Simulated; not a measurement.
A set of related cells and their lattice constants.

Cell A: SnC (wurtzite, P6₃mc), 4 atoms in the cell; this is a structure built by hand that this text hasn't matched to a measured one, k-point mesh 12×12×6 on the run's own vectors.
```yaml
crystal:
  atoms: # fractions of the hexagonal cell's vectors
    - { symbol: Sn, position: [0.33333, 0.66667, 0.00031] }
    - { symbol: C, position: [0.66667, 0.33333, 0.12469] }
    - { symbol: Sn, position: [0.66667, 0.33333, 0.50031] }
    - { symbol: C, position: [0.33333, 0.66667, 0.62469] }
```

Cell B: SnC (flat layers, P6₃/mmc), 4 atoms in the cell, all held in place by symmetry and not tested for buckling; this is a structure built by hand that this text hasn't matched to a measured one, k-point mesh 12×12×8 on the run's own vectors.
```yaml
crystal:
  atoms: # fractions of the hexagonal cell's vectors
    - { symbol: Sn, position: [0.33333, 0.66667, 0.25000] }
    - { symbol: C, position: [0.33333, 0.66667, 0.75000] }
    - { symbol: Sn, position: [0.66667, 0.33333, 0.75000] }
    - { symbol: C, position: [0.66667, 0.33333, 0.25000] }
```

Computed with an electronic-structure code (plane waves, PAW), its PAW set soft_1. Each column's cells are at rest at that level. No structure search was made; lower ones may exist. The meshes named are those of the closing points. Distinct lengths of the conventional cell; for sheets those of the run's cell.

Values (Å):

| system | PBE |
|---|---|
| A | 3.592, 5.880 |
| B | 3.731, 5.367 |

With PBE the first length of B exceeds that of A by 0.139 Å.

The program is a code for electronic structure.
